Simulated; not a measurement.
Job for the program: R-CCSD(T)/aug-cc-pVDZ on NH3 (SMILES N).

Input:
```yaml
crystal:
  periodic: [false, false, false]
  atoms:
    - {symbol: N, position_ang: [0.12295515, -0.08712477, -0.16612172]}
    - {symbol: H, position_ang: [0.32890160, 0.70779345, -0.76037602]}
    - {symbol: H, position_ang: [0.72356996, -0.84903293, -0.45978954]}
    - {symbol: H, position_ang: [-0.83349680, -0.36547020, -0.35436487]}
basis:
  gaussian:
    orbitals: aug-cc-pVDZ
magnetization: {spin_polarized: false}
correlation: {method: ccsd_t, electrons: outside_noble_gas}
scf: {lower_state_search: off}
```

Question: What total energy does the run end on?

Answer: -56.4253 hartree (reference determinant -56.2053, T1 diagnostic 0.010).
